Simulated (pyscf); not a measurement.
Atom transfer: `[F][SiH][F]` [doublet] + `[SiH2]` [singlet] → `[F][SiH2]` [doublet] + `[F][SiH]` [singlet]

Gas phase, doublet surface, charge 0. Bonds broken: F1–Si2. Bonds formed: F1–Si5. Structures and frequencies: ωB97X-D3(BJ)/def2-SVP in PySCF.

Transition state (Å):

```xyz
7

F     -1.1446     0.5678    -0.5140
Si    -2.1696    -0.4067     0.5510
F     -0.9421    -1.3291     1.1163
H     -2.3785     0.6308     1.6319
Si     0.6996     0.4038    -0.8898
H      0.6152     1.1890    -2.1771
H      0.6297    -1.0093    -1.4131
```

One imaginary mode, 1402i cm⁻¹; descent along it reached the two sides named, in the forms told below.

| bond | change | reactant side (Å) | saddle | product side |
|---|---|---|---|---|
| F1–Si2 | breaks | 1.669 | 1.771 | 2.113 |
| F1–Si5 | forms | 2.206 | 1.889 | 1.705 |

Electronic energies relative to the separated reactants (kcal/mol):

```
level                   barrier  reaction energy  reverse barrier
----------------------  -------  ---------------  ---------------
ωB97X-D3(BJ)/def2-TZVP      6.9             -5.2             12.0
PBE/def2-TZVP              -4.2             -5.6              1.4
r²SCAN/def2-TZVP           -2.0             -4.5              2.6
B3LYP-D3(BJ)/def2-TZVP     -1.3             -5.3              4.0
PBE0-D3(BJ)/def2-TZVP       0.7             -4.9              5.6
M06-2X/def2-TZVP            6.1             -4.1             10.2
ωB97M-D3(BJ)/def2-TZVP      6.6             -5.5             12.1
```

With ωB97M-D3(BJ)/def2-TZVP energies and thermal terms (ideal gas, 1 atm, RRHO with modes under 100 cm⁻¹ raised to 100, one conformer, R ln 2 for chiral ones without a mode under 150 cm⁻¹), in kcal/mol:

```json
[
 {"T (K)": "298", "ΔH‡": "7.4", "ΔG‡": "17.7", "ΔH": "-4.9", "ΔG": "-5.6"},
 {"T (K)": "600", "ΔH‡": "7.9", "ΔG‡": "27.9", "ΔH": "-5.1", "ΔG": "-6.1"},
 {"T (K)": "900", "ΔH‡": "8.4", "ΔG‡": "37.8", "ΔH": "-5.2", "ΔG": "-6.6"},
 {"T (K)": "1200", "ΔH‡": "9.0", "ΔG‡": "47.5", "ΔH": "-5.2", "ΔG": "-7.1"}
]
```

On the reactant side the descent ends in an adduct with a F–Si contact, 6.9 kcal/mol under the separated species and 13.8 kcal/mol under the saddle at ωB97X-D3(BJ)/def2-TZVP. On the product side the descent ends in an adduct with a F–Si contact, 6.4 kcal/mol under the separated species and 18.5 kcal/mol under the saddle at ωB97X-D3(BJ)/def2-TZVP. At PBE, r²SCAN, B3LYP-D3(BJ) the saddle lies under the separated reactants, which points to a path from their complex (located at ωB97X-D3(BJ) alone). What is counted as formed (F–Si) is already present as a longer contact in the reactant adduct; forming that adduct is a step of its own. What is counted as broken (F–Si) persists as a longer contact in the product adduct; parting that adduct is a step of its own. The same reactants have a lower exit, to F–SiH(F)–SiH₂• (no saddle found, reaction energy -59.6 kcal/mol at ωB97M-D3(BJ), against -5.5 kcal/mol here). One saddle was located; it need not be the lowest between these sides. The angle at the transferred F is 130°: a bent Si–F–Si bridge.
